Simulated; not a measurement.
One change: `SC1C=N1` becomes `FC1C=N1`.

PBE0-D4/def2-TZVP geometries, multiplicity 1. Each molecule was computed in one conformer, which needn't be the lowest.

```csv
property,`SC1C=N1`
LUMO energy (PBE/def2-TZVPP) / eV,-2.13
HOMO–LUMO gap (ωB97M-V/def2-TZVPP) / eV,10.64
LUMO energy (PBE0/def2-TZVPP) / eV,-0.97
HOMO energy (PBE/def2-TZVPP) / eV,-5.88
size of the dipole moment (PBE/def2-TZVPP) / D,1.66
LUMO energy (ωB97M-V/def2-TZVPP) / eV,1.32
```

Give the same properties after the change, and the shifts. (Estimate.)

Computed: 
```json
{"property": "LUMO energy (PBE/def2-TZVPP) / eV", "`FC1C=N1`": "-2.28", "shift": "-0.15"}
{"property": "HOMO–LUMO gap (ωB97M-V/def2-TZVPP) / eV", "`FC1C=N1`": "11.79", "shift": "1.15"}
{"property": "LUMO energy (PBE0/def2-TZVPP) / eV", "`FC1C=N1`": "-1.10", "shift": "-0.13"}
{"property": "HOMO energy (PBE/def2-TZVPP) / eV", "`FC1C=N1`": "-6.72", "shift": "-0.84"}
{"property": "size of the dipole moment (PBE/def2-TZVPP) / D", "`FC1C=N1`": "2.46", "shift": "0.80"}
{"property": "LUMO energy (ωB97M-V/def2-TZVPP) / eV", "`FC1C=N1`": "1.24", "shift": "-0.08"}
```

With PBE0 the HOMO falls by 1.10 eV and the LUMO falls by 0.13 eV, so the gap widens by about 0.97 eV. PBE moves the HOMO by -0.84 eV and ωB97M-V by -1.23 eV. The zero-point energy changes by -17.6 kJ/mol with -3 modes. Dipoles are sizes alone; their direction can turn.

Positive LUMOs are unbound, so they and the gaps depend on the basis.

Wall times of runs on species here (6 to 7 atoms): PBE0-D4/def2-TZVPP single point (2 runs), 1.4 to 2.3 s each; B97M-V/def2-TZVPP single point (2 runs), 4.7 to 8 s each; wB97M-V/def2-TZVPP single point (2 runs), 6 to 9 s each; PBE0-D4/def2-TZVP relaxation (2 runs), 13 to 18 s each; PBE0-D4/def2-TZVP vibrational analysis (2 runs), 44 to 76 s each. They ran on 2 threads of Arm Neoverse V1. The hosts were shared with other jobs. The program was a development build.
